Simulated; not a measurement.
Highest harmonic wavenumber: PBE against CCSD(T) for 8 species with C–H bonds (cm⁻¹; each level at its own relaxed geometries; where no basis is named, def2-TZVP; correlated levels with the program's default frozen cores; DFT functionals carry a dispersion term only where D3 is named; B3LYP without a tag has the VWN-RPA local term).

| species | quantity | PBE |
|---|---|---|
| [CH2F]+, singlet | highest mode | 3116 |
| [Be(Me)]+, singlet | highest mode | 3047 |
| fluoromethane, singlet | highest mode | 3039 |
| hydrogen cyanide, singlet | highest mode | 3364 |
| CHF, singlet | highest mode | 2639 |
| CH2S, singlet | highest mode | 3060 |
| CH4, singlet | highest mode | 3089 |
| C2H2, singlet | highest mode | 3444 |

Q: In which direction, and by how much, should these PBE values differ from CCSD(T)?

A: Over these rows PBE lies above CCSD(T) in 0 and below it in 8. Mean signed difference -87.2 cm⁻¹ (median -83.0), mean absolute 87.2 cm⁻¹. Range: -142 (CHF, singlet) to -52 (C2H2, singlet); nearest: C2H2, singlet.

```
species                        quantity   PBE  B3LYP/6-31G*  CCSD(T)  PBE − CCSD(T)
-------------------------  ------------  ----  ------------  -------  -------------
[CH2F]+, singlet           highest mode  3116          3258     3224           -108
[Be(Me)]+, singlet         highest mode  3047          3127     3122            -74
fluoromethane, singlet     highest mode  3039          3112     3131            -92
hydrogen cyanide, singlet  highest mode  3364          3481     3430            -66
CHF, singlet               highest mode  2639          2737     2781           -142
CH2S, singlet              highest mode  3060          3174     3162           -103
CH4, singlet               highest mode  3089          3163     3150            -60
C2H2, singlet              highest mode  3444          3542     3496            -52
```

Modes are matched by rank, not by symmetry. CCSD(T) is a level with limits of its own, so these are differences from it and not errors. How the rows were picked: each rests on the lowest structure that CCSD(T) found for a species, here main-group singlets alone with hydrogen on one element at most, and only if it has the bonds drawn (isomer and cluster sets apart). 12 such values of this class stand on points that pass the checks (modes over 15 cm⁻¹, clear bonding, no singlet with degenerate open orbitals and, where defined, T1 under 0.022 for singlets or 0.03 for open shells and <S²> within 0.1 of the pure value); d metals and atoms beyond krypton are not taken. For 11 of them PBE reaches like points (same bonds, angles within 12°, torsions within 30°, angle sums at three-coordinate atoms within 8°) that pass too; the other 1 are left out, so the spread may be understated. These 8, one a species, are a random draw from those not tabulated elsewhere. Differences are taken before rounding.

CHF, singlet: The multiplicity was held at 1; other spin states were not compared, and one may lie lower.
CHF, singlet, CH2S, singlet: The log notes that the restricted HF determinant, a minimum among restricted ones, is lowered by spin polarisation, as is common in HF with low-lying triplets, stretched bonds or diradicals.
